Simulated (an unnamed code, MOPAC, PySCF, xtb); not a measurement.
Noncovalent pair: CH2O (SMILES C=O) (first 4 atoms) with CH2O (SMILES C=O); geometry from B3LYP-D3(BJ)/def2-TZVP, rigid monomers moved along the line of their centres of mass till C1···O6 is 2.41 Å.
(charge 0, multiplicity 1):
```xyz
8

C      0.43441    -0.15438    -0.13976
O     -0.14454     0.89753    -0.22197
H     -0.10029    -1.12087    -0.13962
H      1.53565    -0.21591    -0.08095
C     -0.08043     0.61175     2.59506
O      0.48623    -0.39487     2.26073
H     -0.24446     0.85113     3.66139
H     -0.45857     1.33559     1.85156
```

Counterpoise-corrected where a basis set is named; no monomer relaxation. Rows marked so take none.

Frozen-core correlation. CBS: X⁻³ extrapolation of the correlation energy, Hartree–Fock from the larger set. Rows in 3-21G, 6-311+G** carry no dispersion term and start afresh at each structure. The state reached by PM7 isn't checked; PM7 holds dispersion and hydrogen-bond terms.

Programs: unnamed code (Gaussian basis) for Hartree–Fock, density functionals and correlated methods; MOPAC for PM7 (differences of heats of formation); PySCF for 3-21G rows, 6-311+G** rows, the dispersion terms; xtb for the GFN methods. Each number belongs to the level named beside it.

```
level                              interaction energy (kJ/mol)
---------------------------------  ---------------------------
PM7                                                      -14.7
GFN2-xTB                                                 -21.5
r2SCAN/def2-TZVPPD                                       -19.6
B3LYP/3-21G (no counterpoise)                            -31.4
B3LYP/6-311+G** (no counterpoise)                         -7.5
PBE0-D3(BJ)/def2-TZVPPD                                  -16.7
MP2/aug-cc-pVTZ                                          -12.1
MP2/CBS(aug-cc-pVDZ, aug-cc-pVTZ)                        -13.9
SCS-MP2/aug-cc-pVDZ                                          …
```

What belongs in the gaps?


- SCS-MP2/aug-cc-pVDZ, interaction energy (kJ/mol): -2.0

The unnamed code is a program for electronic structure.
